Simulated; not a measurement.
We consider 1T (CdI2-type) HfSe2, described by PBEsol-D3(BJ) (PAW).

Run with plane-wave cutoff 520 eV, 12×12×6 k mesh (along the axes of the cell as run), Fermi–Dirac smearing 0.01 eV, scalar-relativistic PAW data made under PBE.

The cell is scaled about its equilibrium volume:

Shape and atoms are relaxed at each volume.

```
V (Å³/atom)  P (GPa)  c (Å)  a (Å)
-----------  -------  -----  -----
21.644          2.02  5.766  3.606
22.095          0.89  5.817  3.627
22.546          0.00  5.873  3.647
22.997         -0.77  5.936  3.663
23.448         -1.40  6.004  3.678
```

Note: the gap of the solid is closed in this run; this level leaves the solid without a gap, although one is measured; the bulk modulus comes from volumes at which shape and atoms were relaxed.
